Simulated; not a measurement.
Isomers of C₃H₃NO, relaxed with PBE0-D4/def2-TZVP; electronic energies, one conformer each and not always the lowest. Functionals use def2-TZVPP; CBS adds triple-zeta CCSD(T) − MP2 to the MP2 limit of def2-TZVPP and def2-QZVPP.

Question: Order them by energy at frozen-core CCSD(T)/CBS, lowest first. (Best estimate.)
A. `C=C1N=C1O`
B. `CC(=O)C#N`
C. `C#C/N=C/O`
D. `c1cnoc1`
E. `C=C(O)C#N`
F. `C=C1OC1=N`
G. `OC1=CC=N1`

Answer: B (0.0 kJ/mol), E (32.0 kJ/mol), D (86.1 kJ/mol), C (145.2 kJ/mol), F (194.6 kJ/mol), A (200.5 kJ/mol), G (258.9 kJ/mol).

Question: How do PBE-D4, B2PLYP, HF/CBS(def2), MP2/CBS(def2) place them (kJ/mol, against `CC(=O)C#N`)? (Best estimate.)

Answer: Computed: 
```json
{"isomer": "`C#C/N=C/O`", "PBE-D4": "126.3", "B2PLYP": "143.8", "HF/CBS(def2)": "155.0", "MP2/CBS(def2)": "144.4"}
{"isomer": "`c1cnoc1`", "PBE-D4": "55.2", "B2PLYP": "92.3", "HF/CBS(def2)": "137.2", "MP2/CBS(def2)": "82.2"}
{"isomer": "`C=C1OC1=N`", "PBE-D4": "150.8", "B2PLYP": "194.4", "HF/CBS(def2)": "230.4", "MP2/CBS(def2)": "198.5"}
{"isomer": "`C=C1N=C1O`", "PBE-D4": "167.0", "B2PLYP": "204.4", "HF/CBS(def2)": "221.3", "MP2/CBS(def2)": "200.6"}
{"isomer": "`OC1=CC=N1`", "PBE-D4": "239.5", "B2PLYP": "277.9", "HF/CBS(def2)": "296.4", "MP2/CBS(def2)": "272.3"}
{"isomer": "`C=C(O)C#N`", "PBE-D4": "31.8", "B2PLYP": "37.0", "HF/CBS(def2)": "43.6", "MP2/CBS(def2)": "33.1"}
```

Wall times of runs on species here (8 atoms): PBE-D4/def2-TZVPP single point (7 runs), 0.75 to 4.6 s each on 2 to 4 threads; PBE0-D4/def2-TZVP vibrational analysis (7 runs), 32 s to 2.9 min each on 2 to 4 threads, plus one NVIDIA H100 GPU for one of the runs. They ran on various AMD EPYC and Arm Neoverse processors (where recorded). Some hosts and some GPUs were shared, and the program was a development build.
